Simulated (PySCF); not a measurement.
Spectrum to structure. Level of theory: PySCF 2.14.0, density-fitted response routines, TDDFT PBE0/def2-SVPD, vertical, gas phase, core orbitals frozen in the response. Geometries: GFN2-xTB, one conformer each.

```tsv
state	E (eV)	λ (nm)	f
S1	6.09	203.7	0.0003
S2	6.11	203.0	0.028
S3	7.25	171.0	0.0024
S4	7.55	164.3	0.0011
S5	7.76	159.8	0.068
S6	7.98	155.4	0.031
S7	8.48	146.1	0.023
S8	8.50	145.9	0.033
```

Orbital energies (eV): HOMO-3 -10.46, HOMO-2 -9.89, HOMO-1 -9.35, HOMO -7.04, LUMO 0.30, LUMO+1 0.91, LUMO+2 1.48.

Question: Which candidate is it?
A. `C1=CCNC1`
B. `CN(C)C#N`
C. `N#CC(C)C`

Answer: B. Its S1 lies at 6.09 eV; the nearest of the others has S1 at 5.64 eV. S1 is HOMO→LUMO+1 (82%), HOMO→LUMO+3 (16%). Löwdin shares by element: HOMO nitrogen 66%, carbon 18% or more (atoms not listed hold the other 15%); LUMO carbon 56%, hydrogen 8% or more (atoms not listed hold the other 36%). At the same level the other candidates give, for their lowest levels:
- `C1=CCNC1`: 5.64 eV (f 0.012); 6.00 eV (f 0.006); 6.77 eV (f 0.003); 7.02 eV (f 0.009); 7.15 eV (f 0.199); T1 4.32 eV; HOMO -6.51, LUMO 0.46 eV
- `CC(C)C#N`: 7.87 eV (f 0.001); 8.19 eV (f 0.003); 8.22 eV (f 0.015); 8.71 eV (f 0.036); 8.80 eV (f 0.026); T1 6.48 eV; HOMO -9.32, LUMO 0.30 eV
Triplets come from the Tamm–Dancoff approximation.

Cost: 3 timed runs behind this (TDDFT PBE0/def2-SVPD; inputs of 11 to 12 atoms) needed 10 to 14 s of wall time each, on one thread (processor not recorded).
